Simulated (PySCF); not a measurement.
**Electronic absorption of isobutyraldehyde**

Species: isobutyraldehyde, C₄H₈O.
SMILES: `CC(C)C=O`

The calculation used TDDFT PBE0/def2-SVPD, vertical, gas phase, core orbitals frozen in the response in PySCF 2.14.0, density-fitted response routines. One conformer (not necessarily the lowest) at the GFN2-xTB geometry, without solvent, vibrations or thermal averaging. Torsions of this conformer, `[CH3:1][CH:2]([CH3:3])[CH:4]=[O:5]`: C1–C2–C4–O5 122°.

What does the calculation give for the low-lying excited states?

```tsv
state	E (eV)	ν̃ (cm⁻¹)	f	main configurations (H = HOMO, L = LUMO)
S1	4.29	34570	0.0001	H→L (98%)
S2	7.06	56930	0.0068	H→L+1 (94%)
S3	7.58	61170	0.047	H→L+2 (95%)
S4	7.72	62230	0.0034	H-2→L (81%), H-1→L (18%)
S5	7.93	63960	0.0053	H→L+3 (90%)
S6	7.95	64100	0.029	H→L+4 (85%)
S7	7.99	64440	0.050	H-1→L (75%), H-2→L (16%)
S8	8.51	68630	0.013	H-4→L (90%)
```

Triplets, Tamm–Dancoff:

```json
{"state": "T1", "E (eV)": "3.64", "λ (nm)": "340.6", "main configurations (H = HOMO, L = LUMO)": "H→L (98%)"}
{"state": "T2", "E (eV)": "6.05", "λ (nm)": "204.9", "main configurations (H = HOMO, L = LUMO)": "H-3→L (46%), H-1→L (31%)"}
{"state": "T3", "E (eV)": "6.91", "λ (nm)": "179.4", "main configurations (H = HOMO, L = LUMO)": "H→L+1 (86%)"}
```

The lowest singlet lies at 4.29 eV (289 nm, ultraviolet) and is dark (f under 0.0005); its leading configuration is HOMO→LUMO (98%). The strongest level in the table is S7 at 7.99 eV (155 nm, f = 0.050). S1 has the pattern of n→π* at C=O. Weighted by f, the mean energy of these states is 7.85 eV. The oscillator strengths of these states sum to 0.155; summed over the whole spectrum of an exact calculation they would give the number of electrons, 40 (Thomas–Reiche–Kuhn). The listed states span 4.22 eV, and the widest gap between neighbours is 2.77 eV (S1 to S2). No computed singlet lies in the visible range (380 to 750 nm); the lowest, at 289 nm, stands 1.02 eV above its violet end (3.26 eV). Only the lowest 8 singlets were computed, as vertical energies without vibronic structure.

On one thread, x86-64 server, no GPU (shared host), this took 14 s wall.
